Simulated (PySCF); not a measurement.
**C3H7O (SMILES CC(C)[O]) at UMP2/ANO-RCC-VDZP (sfX2C)**

What is the vertical doublet–quartet gap of C3H7O at UMP2/ANO-RCC-VDZP (sfX2C)? The job is set up through a Python script.

The calculation is run with PySCF 2.14.0.

**1. Starting point**

C3H7O: 11 atoms, total charge 0, spin state doublet. SMILES: `CC(C)[O]`. Geometry: relaxed at PBE0-D4/def2-TZVP.

Bond lengths: C1–C2 1.525 Å, C2–C3 1.525 Å, C2–O4 1.361 Å, C1–H5 1.091 Å, C1–H6 1.092 Å, C1–H7 1.093 Å, C2–H8 1.114 Å, C3–H9 1.093 Å, C3–H10 1.090 Å, C3–H11 1.092 Å. Some angles: C1–C2–C3 113.5°, C1–C2–O4 112.9°, C3–C2–O4 112.9°, C1–C2–H8 107.6°, C3–C2–H8 107.6°, O4–C2–H8 101.3°, C2–C1–H5 110.4°, C2–C1–H6 111.0°, C2–C1–H7 109.8°, C2–C3–H9 109.8°.

**2. The energy at UMP2/ANO-RCC-VDZP (sfX2C)**

Contents of calc.py:

```python
from pyscf import gto, scf, mp

molecule = gto.M(
    atom='''
C     -0.535737     2.053754    -1.240605
C     -0.843763    -0.642129    -0.271176
C      1.264227    -1.472475     1.509135
O     -1.287281    -2.337402    -2.154855
H     -2.115359     2.563036    -2.462124
H     -0.436905     3.395271     0.324655
H      1.210370     2.209846    -2.331922
H     -2.654876    -0.732458     0.798598
H      3.073829    -1.439215     0.514761
H      0.924265    -3.391114     2.179610
H      1.400854    -0.207114     3.133733
''',
    basis='ano-rcc-vdzp',
    verbose=4,
    unit='bohr',
    max_memory=1860,
    spin=1,
    charge=0,
)

mf = scf.UHF(molecule)
mf = mf.x2c()
mf.conv_tol = 1e-10
mf.kernel()
if not mf.converged:
    mf = mf.newton().run(mf.mo_coeff, mf.mo_occ)

pt = mp.MP2(mf, frozen=4).run()
energy = pt.e_tot
print('Final energy', energy)
```

Launch:

```
$ OMP_NUM_THREADS=1 python calc.py
```

Standard output:

```text
PySCF version 2.14.0

[... 115 lines left out ...]
converged SCF energy = -192.666779294959  <S^2> = 0.75985089  2S+1 = 2.0098268
[... 1 line left out ...]
******** <class 'pyscf.mp.ump2.UMP2'> ********
nocc = (np.int64(13), np.int64(12)), nmo = (87, 87)
frozen orbitals 4
E(UMP2) = -193.255744094762  E_corr = -0.588964799803047
E(SCS-UMP2) = -193.252106805324  E_corr = -0.585327510364924
E_corr(same-spin) = -0.140111826229307
E_corr(oppo-spin) = -0.44885297357374
Final energy -193.2557440947622
```

It took 25 s on 1 thread of Arm Neoverse V1, shared host; peak memory 0.26 GiB.

**3. The quartet, same level**

Contents of calc.py:

```python
from pyscf import gto, scf, mp

mol = gto.M(
    atom=[
    ('C', (-0.283500, 1.086800, -0.656500)),
    ('C', (-0.446500, -0.339800, -0.143500)),
    ('C', (0.669000, -0.779200, 0.798600)),
    ('O', (-0.681200, -1.236900, -1.140300)),
    ('H', (-1.119400, 1.356300, -1.302900)),
    ('H', (-0.231200, 1.796700, 0.171800)),
    ('H', (0.640500, 1.169400, -1.234000)),
    ('H', (-1.404900, -0.387600, 0.422600)),
    ('H', (1.626600, -0.761600, 0.272400)),
    ('H', (0.489100, -1.794500, 1.153400)),
    ('H', (0.741300, -0.109600, 1.658300)),
],
    spin=3,
    max_memory=1860,
    verbose=3,
    basis='ano-rcc-vdzp',
)

hf = scf.UHF(mol)
hf = hf.sfx2c1e()
hf.conv_tol = 1e-10
hf.kernel()
if not hf.converged:
    hf = hf.newton().run(hf.mo_coeff, hf.mo_occ)

pt = mp.MP2(hf, frozen=4).run()
e_tot = pt.e_tot
print(f'total energy: {e_tot:.8f} hartree')
```

Launch:

```
$ OMP_NUM_THREADS=1 python calc.py
```

Standard output:

```text
WARN: HOMO 0.061817029698767 >= LUMO -0.315211235686325

WARN: HOMO -0.116136615884072 >= LUMO -0.175597571948497

WARN: HOMO -0.092338453044948 >= LUMO -0.16659559765751

WARN: HOMO -0.0863909556526483 >= LUMO -0.0891857339413207

WARN: HOMO -0.0853332881062667 >= LUMO -0.0863457831481557

converged SCF energy = -192.409514456486  <S^2> = 3.7790933  2S+1 = 4.0145203
E(UMP2) = -192.984443428163  E_corr = -0.574928971677779
E(SCS-UMP2) = -192.975779368039  E_corr = -0.566264911553439
total energy: -192.98444343 hartree
```

Wall time 26 s (1 thread of Arm Neoverse V1, shared host); peak memory 0.26 GiB.

**4. Summary of results**

Level: UMP2/ANO-RCC-VDZP (sfX2C), 4 core orbitals frozen.

```
                                                           quantity          value
                                              doublet: total energy  -193.25574 Eh
                      doublet: dipole moment (Hartree–Fock density)         2.04 D
doublet: HOMO energy (Hartree–Fock orbitals) (highest over α and β)      -11.69 eV
 doublet: LUMO energy (Hartree–Fock orbitals) (lowest over α and β)        2.02 eV
               doublet: correlation energy (4 core orbitals frozen)     -589.0 mEh
                         doublet: ⟨S²⟩ of the reference determinant          0.760
                                              quartet: total energy  -192.98444 Eh
                      quartet: dipole moment (Hartree–Fock density)         4.85 D
quartet: HOMO energy (Hartree–Fock orbitals) (highest over α and β)       -2.33 eV
 quartet: LUMO energy (Hartree–Fock orbitals) (lowest over α and β)       -1.83 eV
               quartet: correlation energy (4 core orbitals frozen)     -574.9 mEh
                         quartet: ⟨S²⟩ of the reference determinant          3.779
                   vertical energy of the quartet above the doublet       7.382 eV
```

In words: At this shape the quartet lies 7.38 eV (170 kcal/mol) above the doublet.
